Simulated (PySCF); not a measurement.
# PN (phosphorus nitride): HF/STO-3G

Aim: the vertical singlet–triplet gap of PN (phosphorus nitride) at HF/STO-3G, from 2 runs. The job is set up through a Python script.

The results are computed with PySCF 2.14.0.

4 further runs of the same task are left out: 4 set aside as unsound or not needed. Runs told in other sessions of the task aren't counted.

## (1) The structure to begin with

PN has 2 atoms, charge 0, and is taken as a singlet. SMILES: `N#P`. The bond length is the measured one.

Bond lengths: N1–P2 1.491 Å.

## (2) A single-point energy at HF/STO-3G

The input, job.py:

```python
from pyscf import gto

molecule = gto.Mole()
molecule.atom = '''
N      0.000000     0.000000     0.000000
P      0.000000     0.000000     2.817328
'''
molecule.verbose = 3
molecule.max_memory = 1860
molecule.basis = 'sto-3g'
molecule.spin = 0
molecule.unit = 'bohr'
molecule.build()

mf = molecule.RHF()
mf.conv_tol = 1e-10
mf.kernel()
if not mf.converged:
    mf = mf.newton().run(mf.mo_coeff, mf.mo_occ)

energy = mf.e_tot
print('E(%s) = %.9f' % ('HF', energy))
```

Command:

```console
$ OMP_NUM_THREADS=1 python job.py
```

What it wrote:

```text
converged SCF energy = -390.591735456974
E(HF) = -390.591735457
```

Wall time 0.66 s (1 thread of Arm Neoverse V2, shared host); peak memory 0.12 GiB.

## (3) The triplet

The input, input.py:

```python
from pyscf import gto

mol = gto.M(
    atom=[
    ('N', (0.000000, 0.000000, 0.000000)),
    ('P', (0.000000, 0.000000, 1.490866)),
],
    basis='sto-3g',
    verbose=3,
    spin=2,
    max_memory=1860,
)

calc0 = mol.UHF()
calc0.conv_tol = 1e-10
calc0.kernel()
if not calc0.converged:
    calc0 = calc0.newton().run(calc0.mo_coeff, calc0.mo_occ)

etot = calc0.e_tot
print('Final energy', etot)
```

Command:

```console
$ OMP_NUM_THREADS=1 python input.py
```

What it wrote:

```text
WARN: HOMO 0.0671568305805395 >= LUMO -0.274223490006515

SCF not converged.
SCF energy = -390.457137511272 after 50 cycles  <S^2> = 2.201928  2S+1 = 3.1317267
converged SCF energy = -390.477212974386  <S^2> = 2.4062336  2S+1 = 3.2595912
Final energy -390.4772129743863
```

Run time: 0.92 s. Hardware: 1 thread of Arm Neoverse V2, shared host; peak memory 0.12 GiB.

## (4) Outcome

At HF/STO-3G:

```
                                        quantity          value
                           singlet: total energy  -390.59174 Eh
                          singlet: dipole moment         2.01 D
                            singlet: HOMO energy       -8.72 eV
                            singlet: LUMO energy        7.02 eV
                          singlet: HOMO–LUMO gap       15.74 eV
                           triplet: total energy  -390.47721 Eh
                          triplet: dipole moment         0.28 D
     triplet: HOMO energy (highest over α and β)       -4.07 eV
      triplet: LUMO energy (lowest over α and β)        4.77 eV
                                   triplet: ⟨S²⟩          2.406
vertical energy of the triplet above the singlet       3.116 eV
```

In words: At this shape the triplet lies 3.12 eV (72 kcal/mol) above the singlet. In a minimal basis such a difference can be off by several eV, whatever the method. ⟨S²⟩ (triplet) is 2.41 where a pure triplet has 2.00: the reference is spin-contaminated.
